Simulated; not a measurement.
# Al₂SiH (quartet): geometry optimisation

Computed with an electronic-structure code, Gaussian basis. Level: UKS PBE0/def2-TZVP.

## 1. Where the work starts

4 atoms, charge 0, spin multiplicity 4.

Atoms are counted from 1 here; the program's logs count them from 0.

Bond lengths: Al1–Si2 2.409 Å, Si2–Al3 2.460 Å, Al3–H4 1.712 Å. Angles: Al1–Si2–Al3 180.0°, Si2–Al3–H4 180.0°.

The start was built by rule and, where that kept it together, relaxed with GFN2-xTB. Sticks and bond lists go by distance. 

## 2. The run

File in.yaml:

```yaml
crystal:
  periodic: [false, false, false]
  atoms:
    - {symbol: Al, position_ang: [0.000000, 0.000000, -3.464301]}
    - {symbol: Si, position_ang: [0.000000, 0.000000, -1.055464]}
    - {symbol: Al, position_ang: [0.000000, 0.000000, 1.404063]}
    - {symbol: H, position_ang: [0.000000, 0.000000, 3.115702]}
basis:
  gaussian: {orbitals: def2-TZVP}
magnetization: {spin_polarized: true, initial_magnetization: 3}
hamiltonian: {xc: pbe0}
relax: {f_tol: 0.004, max_steps: 80}
```

Launch:

```
> dft run in.yaml --threads 1 --pin off --events-out ev --progress --plain --max-ram 2176MiB
```

What time and memory should one allow on 1 thread of AMD EPYC 9R45, shared host?

About 31 s, with a peak of 0.3 GiB.
